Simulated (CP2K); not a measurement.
**Si2H5O− (SMILES [SiH2-]O[SiH3]) at MNDOD**

What is the energy difference between two shapes of Si2H5O− at MNDOD? 

The results are computed with CP2K 2026.2.

**1. The system as given**

The species is Si2H5O− (8 atoms), meant as a singlet with charge -1. SMILES: `[SiH2-]O[SiH3]`. The coordinates come from a GFN2-xTB relaxation. This is one conformer, not always the lowest.

Bond lengths: Si1–O2 1.766 Å, O2–Si3 1.558 Å, Si1–H4 1.507 Å, Si1–H5 1.507 Å, Si3–H6 1.483 Å, Si3–H7 1.485 Å, Si3–H8 1.480 Å. Angles: Si1–O2–Si3 143.9°, O2–Si1–H4 98.3°, O2–Si1–H5 98.6°, O2–Si3–H6 108.8°, O2–Si3–H7 110.1°, O2–Si3–H8 117.3°, H4–Si1–H5 98.0°, H6–Si3–H7 108.0°, H6–Si3–H8 106.2°, H7–Si3–H8 106.0°.

**2. A single-point energy at MNDOD**

The input, run.inp:

```
&GLOBAL
   PROJECT run
   RUN_TYPE ENERGY
   PRINT_LEVEL MEDIUM
&END GLOBAL

&FORCE_EVAL
   METHOD QUICKSTEP
   &DFT
      CHARGE -1
      &QS
         METHOD MNDOD
         EPS_DEFAULT 1.0E-10
         &SE
            &COULOMB
               CUTOFF [angstrom] 50
               RC_RANGE [angstrom] 0
            &END COULOMB
            &EXCHANGE
               CUTOFF [angstrom] 50
               RC_RANGE [angstrom] 0
            &END EXCHANGE
         &END SE
      &END QS
      &POISSON
         PERIODIC NONE
         POISSON_SOLVER ANALYTIC
      &END POISSON
      &SCF
         SCF_GUESS ATOMIC
         EPS_SCF 1.0E-07
         MAX_SCF 100
         ADDED_MOS 2
         &DIAGONALIZATION
            ALGORITHM STANDARD
         &END DIAGONALIZATION
         &MIXING
            METHOD DIRECT_P_MIXING
            ALPHA 0.4
         &END MIXING
      &END SCF
      ! extra output
      &PRINT
         &MOMENTS
            PERIODIC F
            REFERENCE COM
            MAX_MOMENT 1
         &END MOMENTS
         &MO ON
            ENERGIES T
            OCCUPATION_NUMBERS T
            NDIGITS 6
            &EACH
               QS_SCF 0
            &END EACH
            ADD_LAST NUMERIC
         &END MO
         &HIRSHFELD OFF
         &END HIRSHFELD
      &END PRINT
   &END DFT
   ! atoms, cell and kinds
   &SUBSYS
      &CELL
         ABC 11.4 11.9 12.2
         PERIODIC NONE
      &END CELL
      &COORD
         UNIT bohr
         Si    -3.0133006     1.2978261    -1.9692647
         O     -1.2716156    -0.8601844    -0.1126277
         Si     1.3037787    -1.2933664     1.2463311
         H     -1.0683945     1.7547997    -3.9986605
         H     -2.5447241     3.6517257    -0.4366212
         H      2.3116264    -3.7977070     0.4946358
         H      0.9377388    -1.3061976     4.0283859
         H      3.3448719     0.5531039     0.7478024
      &END COORD
      &TOPOLOGY
         &CENTER_COORDINATES
         &END CENTER_COORDINATES
      &END TOPOLOGY
   &END SUBSYS
&END FORCE_EVAL
```

The run is started by

```bash
$ OMP_NUM_THREADS=1 cp2k.psmp -i run.inp > run.out 2>&1
```

The program printed:

```text
CP2K| version string:                                       CP2K version 2026.2
[...]
 GLOBAL| Method name                                                        CP2K
[...]
 GLOBAL| Run type                                                         ENERGY
[...]
                             - Atoms:                                          8
[...]
                             - Spherical basis functions:                     27
[...]
 Number of electrons:                                                         20
[...]
     1 P_Mix/Diag. 0.40E+00    0.0     0.74307657       -16.0925834741 -1.61E+01
[...]
    20 DIIS/Diag.  0.39E-07    0.0     0.00000005       -20.8573653750  0.00E+00
  *** SCF run converged in    20 steps ***
  Core-core repulsion energy [eV]:                            876.72558327433660
  Core Hamiltonian energy [eV]:                              -905.08169217199668
  Two-electron integral energy [eV]:                        -1078.40333311365998
  Electronic energy [eV]:                                   -1444.28335872882690
  Total energy [eV]:                                         -567.55777545449018
  Atomic reference energy [eV]:                               564.30351655234642
  Heat of formation [kcal/mol]:                               -75.04499901607025
[...]
 SE_DIPOLE| Moment [Debye]         -1.82230059       2.36695492      -2.02180601
 SE_DIPOLE| Derivative [a.u.]       0.00000000       0.00000000       0.00000000
 ENERGY| Total FORCE_EVAL ( QS ) energy [hartree]            -20.857365374960271
[...]
```

Wall time 0.42 s (1 thread of Arm Neoverse N1, shared host); peak memory 0.14 GiB.

**3. The distorted shape, same level**

The input, qs.inp:

```
&GLOBAL
  PROJECT_NAME qs
  RUN_TYPE ENERGY
  PRINT_LEVEL MEDIUM
&END

&FORCE_EVAL
  METHOD QUICKSTEP
  &DFT
    CHARGE -1
    &QS
      METHOD MNDOD
      EPS_DEFAULT 1.0E-10
      &SE
        &COULOMB
          CUTOFF [angstrom] 50
          RC_RANGE [angstrom] 0
        &END
        &EXCHANGE
          CUTOFF [angstrom] 50
          RC_RANGE [angstrom] 0
        &END
      &END
    &END
    &POISSON
      PERIODIC NONE
      POISSON_SOLVER ANALYTIC
    &END
    &SCF
      SCF_GUESS ATOMIC
      EPS_SCF 1.0E-07
      MAX_SCF 100
      ADDED_MOS 2
      &DIAGONALIZATION
        ALGORITHM STANDARD
      &END
      &MIXING
        METHOD DIRECT_P_MIXING
        ALPHA 0.4
      &END
    &END
    &PRINT
      &MOMENTS
        PERIODIC F
        REFERENCE COM
        MAX_MOMENT 1
      &END
      &MO ON
        ENERGIES T
        OCCUPATION_NUMBERS T
        NDIGITS 6
        &EACH
          QS_SCF 0
        &END
        ADD_LAST NUMERIC
      &END
      &HIRSHFELD OFF
      &END
    &END
  &END
  &SUBSYS
    &CELL
      ABC 11.2 11.9 12.3
      PERIODIC NONE
    &END
    &COORD
      UNIT bohr
      Si    -2.7573977     1.4117785    -1.8297046
      O     -1.4107013    -0.9248509     0.1617492
      Si     1.2959402    -1.3994424     1.0559563
      H     -1.0202008     1.8209817    -4.1651038
      H     -2.5303867     3.4878146    -0.5181024
      H      2.1387089    -3.7951559     0.3278146
      H      0.7841456    -1.1459998     3.9667222
      H      3.3736525     0.5228400     0.8783504
    &END
    &TOPOLOGY
      &CENTER_COORDINATES
      &END
    &END
  &END
&END
```

The run is started by

```bash
$ OMP_NUM_THREADS=1 cp2k.psmp -i qs.inp -o qs.out
```

The program printed:

```text
CP2K| version string:                                       CP2K version 2026.2
[...]
 GLOBAL| Method name                                                        CP2K
[...]
 GLOBAL| Run type                                                         ENERGY
[...]
                             - Atoms:                                          8
[...]
                             - Spherical basis functions:                     27
[...]
 Number of electrons:                                                         20
[...]
     1 P_Mix/Diag. 0.40E+00    0.0     0.75487642       -16.0015701902 -1.60E+01
[...]
    22 DIIS/Diag.  0.50E-07    0.0     0.00000005       -20.8152722141 -1.07E-14
  *** SCF run converged in    22 steps ***
  Core-core repulsion energy [eV]:                            886.73542086250268
  Core Hamiltonian energy [eV]:                              -905.26375432845271
  Two-electron integral energy [eV]:                        -1095.76805766002121
  Electronic energy [eV]:                                   -1453.14778315846343
  Total energy [eV]:                                         -566.41236229596063
  Atomic reference energy [eV]:                               564.30351655234642
  Heat of formation [kcal/mol]:                               -48.63114199374832
[...]
 SE_DIPOLE| Moment [Debye]         -2.76886293       2.41310195      -1.50438768
 SE_DIPOLE| Derivative [a.u.]       0.00000000       0.00000000       0.00000000
 ENERGY| Total FORCE_EVAL ( QS ) energy [hartree]            -20.815272214077034
[...]
```

It took 0.4 s on 1 thread of Arm Neoverse N1, shared host; peak memory 0.14 GiB.

**4. Summary of results**

At MNDOD:

```
                              quantity           value
             first shape: total energy    -20.85737 Eh
              first shape: HOMO energy        -2.38 eV
              first shape: LUMO energy         6.05 eV
            first shape: HOMO–LUMO gap         8.43 eV
        first shape: heat of formation  -75.0 kcal/mol
         distorted shape: total energy    -20.81527 Eh
          distorted shape: HOMO energy        -1.94 eV
          distorted shape: LUMO energy         5.93 eV
        distorted shape: HOMO–LUMO gap         7.88 eV
    distorted shape: heat of formation  -48.6 kcal/mol
energy change with the atoms displaced        1.145 eV
```

**Reading.** With the atoms displaced the energy rises by 1.15 eV (26 kcal/mol). The first shape isn't relaxed at this level, so the change isn't measured from a minimum.
